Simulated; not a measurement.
## Cubic perovskite KNbO3 (cubic high-temperature phase): smallest direct gap on the k points sampled by level of theory

No measured value is used here.

| level (code) | value (eV) |
|---|---|
| LDA | 2.12 |
| PBE | 2.19 |
| PBE+SOC | 2.13 |
| PBEsol | 2.14 |
| PBEsol+SOC | ___ |
| RPBE | 2.22 |
| r²SCAN | 2.59 |
| B3LYP (VWN-RPA form) | ___ |
| HSE06 | 3.48 |
| HSE06+SOC | ___ |
| r²SCAN0 | ___ |
| Hartree–Fock | 11.71 |

Some entries are withheld; supply them.


- PBEsol+SOC, value (eV): 2.07
- B3LYP (VWN-RPA form), value (eV): 3.83
- HSE06+SOC, value (eV): 3.41
- r²SCAN0, value (eV): 4.52

At these levels the smallest gap is indirect and lower: LDA 1.46, PBE 1.54, PBE+SOC 1.50, PBEsol 1.48, PBEsol+SOC 1.44, RPBE 1.57, r²SCAN 1.90, B3LYP (VWN-RPA form) 3.16, HSE06 2.78, HSE06+SOC 2.73, r²SCAN0 3.82, Hartree–Fock 10.96 eV. Computed values are for a static lattice. Spin–orbit coupling is included only where a level's name says +SOC; with heavier elements it mostly lowers gaps and can invert bands.  Values are at the measured cell. Cutoffs and k meshes differ between the levels. The program's density-functional and Hartree–Fock values are scalar-relativistic unless marked +SOC, with PAW data made under PBE.
